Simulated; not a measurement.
Results at the PBE0-D4/def2-TZVP geometry: LUMO energy (PBE0/def2-TZVPP) 0.99 eV; size of the dipole moment (ωB97M-V/def2-TZVPP) 0.86 D; zero-point energy (PBE0-D4/def2-TZVP) 297.5 kJ/mol.

Each molecule was computed in one conformer, which needn't be the lowest.

Problem. Which molecule gave them?
A. `C=C/C=C/C`
B. `C#CCCC`
C. `C=CC(=C)C`
D. `C=CCC=C`

Solution. B. The others give `C=CC(=C)C`: -0.77, 0.27, 298.3; `C=C/C=C/C`: -0.60, 0.66, 297.7; `C=CCC=C`: -0.16, 0.12, 298.2.

Wall times of runs on species here: PBE0-D4/def2-TZVP vibrational analysis (4 runs), 2.5 to 2.7 min each. They ran on 4 threads of AMD EPYC 7R43 or Arm Neoverse V1 (where recorded). Some shared hosts; development build.
